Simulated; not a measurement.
A run for the program: R-B3LYP/def2-TZVPPD on CH2O (SMILES C=O) with ghost functions, monomers drawn apart or pushed together. Files ending in .json are basis or fitting sets from the Basis Set Exchange.

Input:
```yaml
crystal:
  periodic: [false, false, false]
  atoms:
    - {symbol: C, position_ang: [0.51932931, -0.29454453, 3.56953816]}
    - {symbol: O, position_ang: [0.36776842, 0.88611080, 3.40189884]}
    - {symbol: H, position_ang: [-0.32372389, -1.00725588, 3.51741122]}
    - {symbol: H, position_ang: [1.50908656, -0.73294383, 3.79224828]}
basis:
  gaussian:
    orbitals: def2-TZVPPD.json
    ghost_atoms:
      - {symbol: C, position_ang: [0.97991207, 0.48506851, -0.20187749]}
      - {symbol: Cl, position_ang: [1.16564603, -1.25024077, 0.23434280]}
      - {symbol: H, position_ang: [0.16697988, 0.56429505, -0.91666942]}
      - {symbol: H, position_ang: [0.75548025, 1.03590559, 0.70651581]}
      - {symbol: H, position_ang: [1.91430297, 0.82080869, -0.64034747]}
hamiltonian:
  xc: {name: B3LYP}
scf: {lower_state_search: off}
```

It printed:

```
WARN dft: RAYON_NUM_THREADS=1 ignored (pool sized by the plan → 1); use --threads N
Functional definition: B3LYP
these checks for a lower state are left out or cut short: stability, starts, cluster_reference, orbital_swaps, neighbouring_geometries, increment
integrals: 0.15 GiB planned
1111 factors; their error is unknown
mean field: 1.27 GiB planned
mean field evaluation 1: about -3113.8451 eV, gradient 4.4e1 eV
mean field evaluation 2: about -3105.1926 eV, gradient 8.1e1 eV
mean field evaluation 4: about -3117.2116 eV, gradient 2.9e0 eV
mean field evaluation 8: about -3117.2264 eV, gradient 6.2e-2 eV
mean field -3117.22636533 eV, -114.5559559940 hartree, gradient 5.7e-6 eV, S^2 0.000000; 0 other end points of the search recorded, 0 dependent functions left out
reference -3117.22657848 eV, -114.5559638273 hartree; 8, 8 occupied and 242, 242 virtual orbitals, 1111 factors
Total energy: -3117.22657848 eV, -114.5559638273 hartree
Checks for a lower state left out: stability, starts, cluster_reference, orbital_swaps, neighbouring_geometries, increment
```

The run converged.

Cost: around 3 core-seconds (rough).
